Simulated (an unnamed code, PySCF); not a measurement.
Smallest direct gap on the k points sampled of diamond-structure Si at several levels of theory

No measured value is used here.

```tsv
level (code)	value (eV)
LDA (unnamed code)	2.53
PBE (unnamed code)	2.56
RPBE (unnamed code)	2.57
r²SCAN (unnamed code)	2.74
B3LYP (VWN-RPA form) (unnamed code)	…
PBE0 (unnamed code)	3.96
Hartree–Fock (unnamed code)	…
evGW@PBE (PySCF)	…
G0W0@Hartree–Fock (PySCF)	4.88 ± 0.07
G0W0@PBEsol (unnamed code)	3.23 ± 0.001
G0W0@r²SCAN (unnamed code)	3.38 ± 0.001
QSGW@PBE (PySCF)	…
```

Task: Some entries are withheld; supply them.

Result: 
- B3LYP (VWN-RPA form) (unnamed code), value (eV): 3.83
- Hartree–Fock (unnamed code), value (eV): 9.04
- evGW@PBE (PySCF), value (eV): 3.48 ± 0.05
- QSGW@PBE (PySCF), value (eV): 3.59 ± 0.04

At these levels the smallest gap is indirect and lower: LDA 0.47, PBE 0.57, RPBE 0.63, r²SCAN 0.76, B3LYP (VWN-RPA form) 1.77, PBE0 1.76, Hartree–Fock 6.34, evGW@PBE 1.41, G0W0@Hartree–Fock 2.48, G0W0@PBEsol 1.13, G0W0@r²SCAN 1.29, QSGW@PBE 1.46 eV. Computed values are for a static lattice.  A ± on a computed value is a rough bar: the spread of its extrapolation, a floor set from checks against published values, or a statistical error. Values are at the measured cell. Cutoffs and k meshes differ between the levels. The unnamed code's density-functional and Hartree–Fock values are scalar-relativistic unless marked +SOC, with PAW data made under PBE.
